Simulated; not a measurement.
We consider tetragonal perovskite KNbO3 (high-temperature phase), described by r²SCAN0 (PAW).

Input:

Input:
```yaml
crystal:
  lattice:
    - [3.9459144422, 0.0, 0.0]
    - [0.0, 3.9459144422, 0.0]
    - [0.0, 0.0, 4.0853932846]
  atoms:
    - { symbol: K, position: [0.5, 0.5, 0.5014513916] }
    - { symbol: Nb, position: [0.0, 0.0, 0.0195951515] }
    - { symbol: O, position: [0.5, 0.0, 0.9739597543] }
    - { symbol: O, position: [0.0, 0.5, 0.9739597543] }
    - { symbol: O, position: [0.0, 0.0, 0.4658339483] }
basis:
  ecutwfc: 520
  ecutrho_ratio: 4
  xc_grid: 3
kpoints:
  mp_grid: { grid: [6, 6, 6] }
hamiltonian:
  xc: r2scan0
  dispersion: none
  pseudopotentials: { paw: { folder: ./paw }, kind: paw }
scf:
  occupations: { method: fermi_dirac, width: 0.01 }
  convergence: { dr2_threshold: 0.0000000005 }
output:
  forces: true
  stress: true
  eigenvalues: true
```

Excerpt of the program's output:

```
WARN output.stress: scf.exx.energy_threshold = 1e-6 eV is looser than the 5e-8 eV advised for a stress under a hybrid functional (1e-8 eV for each atom of the …
Crystal: 5 atoms, lattice volume = 63.611 Å³
Basis set: ecut = 520 eV, 1751 PW (Γ), exchange–correlation on 90×90×96 points (27 copies of the dense FFT grid, shifted against one another)
Bands: 25, of which v1, the nominal top of the filled ones, is band 20 counted from 1 (19 counted from 0)
Symmetry: 8 space group operations
Space group: P4mm (ITA 99), of the structure as read, at distance tolerance 4.0e-5 Å
k-points: 40 of 216 (time reversal used)
Initial density: superposition of atomic densities (chi_scale 0.1, normalization cell, long waves kept (reshape's long-wave potential 0.00 eV rms))
Functional: x = r2scan, c = r2scan; τ floored in thin density (d = 2e-4 eV/Å³), warm-up for x = 0.75 r2scan + 0.25 exact, c = r2scan; τ floored in thin density (d = 2e-4 eV/Å³)
SCF iter   1: F=—  HF=-7819.190895 eV  |F-HF|=—  |Δ(HF+E_count)|=         —  Δρ=8.30e-2  dr2=5.95e0  dr2_τ=5.62e-1
SCF iter   2: F=—  HF=-7818.409669 eV  |F-HF|=—  |Δ(HF+E_count)|=   7.81e-1  Δρ=7.45e-2  dr2=2.87e0  dr2_τ=6.87e-1
  ...
Crystal: 5 atoms, lattice volume = 63.611 Å³
Initial density: handed on by an earlier stage of this run
Functional: x = 0.75 r2scan + 0.25 exact, c = r2scan; τ floored in thin density (d = 2e-4 eV/Å³)
Crystal: 5 atoms, lattice volume = 63.611 Å³
SCF 3 converged in 8 iterations: F = -7815.594142 eV  dr2 = 5.60e-11
Crystal: 5 atoms, lattice volume = 63.611 Å³
SCF iter   1: F=—  HF=-7815.594142 eV  |F-HF|=—  |Δ(HF+E_count)|=         —  Δρ=1.93e-6  dr2=8.95e-10  dr2_τ=1.06e-9
SCF iter   2: F=-7815.594142 eV  HF=-7815.594142 eV  |F-HF|=2.82e-11  |Δ(HF+E_count)|=  1.60e-10  Δρ=4.39e-7  dr2=7.53e-11  dr2_τ=9.93e-12
SCF 4 converged in 2 iterations: F = -7815.594142 eV  dr2 = 7.53e-11
Free energy (F): -7815.594142 eV
Internal energy: -7815.594142 eV  (E = F + TS)
E sigma→0 (E₀):  -7815.594142 eV
Fermi energy:    8.908121 eV
--- Forces (eV/Å), atoms counted from 1 ---
  atom   1  K      0.00000000     0.00000000     0.00453704
  atom   2  Nb     0.00000000     0.00000000    -0.00443958
  atom   3  O      0.00000000     0.00000000     0.00236301
  atom   4  O     -0.00000000     0.00000000     0.00236301
  atom   5  O      0.00000000     0.00000000    -0.00536861
--- Stress (GPa, compression-positive) ---
       -0.013972       0.000000      -0.000000
        0.000000      -0.013972       0.000000
       -0.000000       0.000000      -0.011426
  P = ⅓ Tr σ = -0.0131 GPa (-0.131 kbar)
```

The PAW data were made under PBE.

Note: held by symmetry at 0 K, a high-temperature phase can be a saddle point.
